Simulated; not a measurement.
System: tetraethynylsilane, C$_{8}$H$_{4}$Si, charge 0, multiplicity 1. 
Geometry from a B3LYP-D3(BJ)/def2-TZVP optimisation:
```xyz
13

C     -1.7653     0.8909    -2.2852
C     -1.0616     0.5358    -1.3742
Si     0.0000     0.0000     0.0000
C      1.0638     1.3796     0.5172
C      1.7690     2.2942     0.8600
C      1.0345    -1.3927    -0.5410
C      1.7202    -2.3160    -0.8997
C     -1.0367    -0.5227     1.3981
C     -1.7239    -0.8692     2.3249
H     -2.3867     1.2045    -3.0897
H      2.3917     3.1019     1.1628
H      2.3258    -3.1313    -1.2164
H     -2.3307    -1.1751     3.1433
```
Charge 0, spin multiplicity 1.


Quantity: enthalpy of formation at 298 K (from the atomisation energy, B3LYP-D3(BJ)/def2-TZVP harmonic zero-point and thermal terms from the program, and the atoms' enthalpies of formation in the G2/97 table, which holds older values for B and Si; no spin-orbit terms, and no core term in the frozen-core levels), in eV. Cores are frozen in the correlated levels unless marked. UHF or UKS for open shells. Spin-orbit coupling is left out. Non-relativistic unless marked X2C. The coupled-cluster limit lacks core correlation, which all-electron functionals hold. Basis-set limits of correlation are two-point, X^-3; Hartree-Fock from the larger set.

```csv
level,program,enthalpy of formation at 298 K (eV)
HF/aug-cc-pV(D+d)Z,unnamed code,28.75
PBE/def2-TZVPD,unnamed code,6.81
```

What does CCSD(T)/CBS(cc-pV(T+d)Z,cc-pV(Q+d)Z) give?

8.91 eV
